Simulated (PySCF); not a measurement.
Two-dimensional NMR puzzle

Compound of formula C5H6O. Correlations simulated from computed shifts and the bond graph:

HSQC (one-bond C–H):
```csv
δH,δC
7.51,149.4
7.35,145.5
6.50,118.2
2.13,12.6
```

COSY cross peaks (H two or three bonds apart, from the bond graph; peaks can be absent where the dihedral angle is near 90°):
```csv
δH,δH
7.51,6.50
```

HMBC (two and three bonds, from the bond graph):
```csv
δH,δC
7.51,"145.5, 128.4, 118.2"
7.35,"149.4, 128.4, 118.2, 12.6"
6.50,"149.4, 145.5, 128.4, 12.6"
2.13,"145.5, 128.4, 118.2"
```

Carbons without hydrogens: δ 128.4.

PySCF 2.14.0 with density-fitted response routines calculation with GIAO B97-2/pcSseg-2 shieldings and PBE0-D3(BJ)/def2-TZVP geometry; non-relativistic, in vacuum, averaged over atoms made equivalent by symmetry, fast rotation or ring inversion, one computed conformer.

References, each an isolated molecule treated in the same way: ¹H and ¹³C vs TMS.

Exchangeable hydrogens are left out of these lists.

Q: Work out the connectivity.

A: `InChI=1S/C5H6O/c1-5-2-3-6-4-5/h2-4H,1H3`.

Numbering as in the mapped SMILES `[CH3:1][c:2]1[cH:3][cH:4][o:5][cH:6]1`. Each H is labelled by its parent atom.

1. δC 149.4 is C4, an aromatic CH next to the ring oxygen (δH 7.51).
2. δC 145.5 is C6, an aromatic CH next to the ring oxygen (δH 7.35).
3. δC 128.4 is C2, a substituted aromatic carbon.
4. δC 118.2 is C3, an aromatic CH (δH 6.50).
5. δC 12.6 is C1, a methyl carbon on an aromatic ring (δH 2.13).
6. HMBC from δH 7.51 reaches the proton-free carbon C2.
7. HMBC from δH 7.35 reaches the proton-free carbon C2.
8. HMBC from δH 6.50 reaches the proton-free carbon C2.
9. HMBC from δH 2.13 reaches the proton-free carbon C2.
10. COSY links 7.51–6.50.

The shifts were computed for this structure.

Shifts are as computed. Against solution values, carbons near 30 ppm lie about +3 ppm off and those near 130 ppm about +7 ppm. Of 1211 compounds with measured shifts, 218 miss one by over three times the rms of a fit or turn the order of signals round; such compounds aren't used in these exercises.

Time and hardware: the B97-2/pcSseg-2 NMR shielding run behind this (12 atoms in its input) needed 25 s of wall time on one thread of AMD EPYC 9R45, with a peak memory of 1.1 GiB. The host was shared, so the time is rough.
